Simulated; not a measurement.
Input file:

```yaml
crystal:
  periodic: [false, false, false]
  atoms:
    - {symbol: B, position_ang: [0.000000, 0.000000, 1.051329]}
    - {symbol: Al, position_ang: [0.000000, 0.000000, -0.857484]}
    - {symbol: H, position_ang: [0.000000, 0.000000, 2.234417]}
    - {symbol: H, position_ang: [0.000000, 0.000000, -2.428262]}
basis:
  gaussian: {orbitals: 6-31G}
total_charge: 1
magnetization: {spin_polarized: false, initial_magnetization: 1}
correlation: {active_space: {window: {electrons: 1, orbitals: 3}, states: [{multiplicity: 2, weights: [0.5, 1, 0.5, 1]}], root: 0}}
accuracy: high
scf: {lower_state_search: off}
output: {forces: true}
```

```sh
$ dft run in.yaml --threads 1 --pin off --events-out ev --progress --plain --max-ram 2393MiB
```

Log:

```
these checks for a lower state are left out or cut short: stability, starts, cluster_reference, orbital_swaps, neighbouring_geometries, increment
571 factors; integrals over basis functions are off by at most 3.1e-9 eV
mean field evaluation 1: about -7274.5814 eV, gradient 9.7e0 eV
mean field evaluation 2: about -7274.5841 eV, gradient 9.7e0 eV
mean field evaluation 4: about -7275.1432 eV, gradient 6.7e-1 eV
mean field evaluation 8: about -7275.1455 eV, gradient 3.9e-4 eV
mean field -7275.14554755 eV, -267.3566676015 hartree, gradient 1.0e-8 eV, S^2 0.750000; 0 other end points of the search recorded, 0 dependent functions left out
reference -7275.14554755 eV, -267.3566676015 hartree; 10, 9 occupied and 16, 17 virtual orbitals, 571 factors
Error: 4 states are sought, and the space of determinants holds 3 states of this symmetry and spin
```

The run gave no result to rely on (stopped by an error).

Ran on 1 thread of AMD EPYC 7B13, shared host: 0.27 s wall, 0.09 GiB peak host memory.
